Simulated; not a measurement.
in.yaml

```yaml
crystal:
  periodic: [false, false, false]
  atoms:
    - {symbol: Li, position_ang: [0.000000, 0.000000, 0.000000]}
    - {symbol: Be, position_ang: [0.000000, 0.000000, 3.127000]}
basis:
  gaussian: {orbitals: cc-pVQZ}
total_charge: 1
correlation: {method: fci, electrons: outside_noble_gas}
scf: {lower_state_search: off}
output: {forces: true}
```

```sh
$ dft run in.yaml --threads 1 --pin off --events-out ev --progress --plain --max-ram 2393MiB
```

Output:

```
these checks for a lower state are left out or cut short: starts, cluster_reference, orbital_swaps, neighbouring_geometries, increment
1224 factors; integrals over basis functions are off by at most 1.9e-7 eV
mean field evaluation 1: about -593.8878 eV, gradient 3.0e0 eV
mean field evaluation 2: about -593.8876 eV, gradient 3.0e0 eV
mean field evaluation 4: about -593.9939 eV, gradient 1.4e-1 eV
mean field evaluation 8: about -593.9939 eV, gradient 5.9e-7 eV
mean field -593.99390000 eV, -21.8288732014 hartree, gradient 1.2e-6 eV, S^2 0.000000; 0 other end points of the search recorded, 0 dependent functions left out; unrestricted orbitals would lower it
2 core orbitals not correlated: weight in the atoms' cores, before any rotation towards them, 1.000 or more for the frozen orbitals, at most 0.000 for the correlated occupied ones
reference -593.99390000 eV, -21.8288732014 hartree; 1, 1 occupied and 107, 107 virtual orbitals, 1224 factors
Error: with the densities for the forces the run needs 11.00 GiB of the host's memory, and 2.33 GiB are given
refused for memory
```

The run gave no result to rely on (out of memory).

Ran on 1 thread of Arm Neoverse N1, shared host: 2.3 s wall, 0.22 GiB peak host memory.
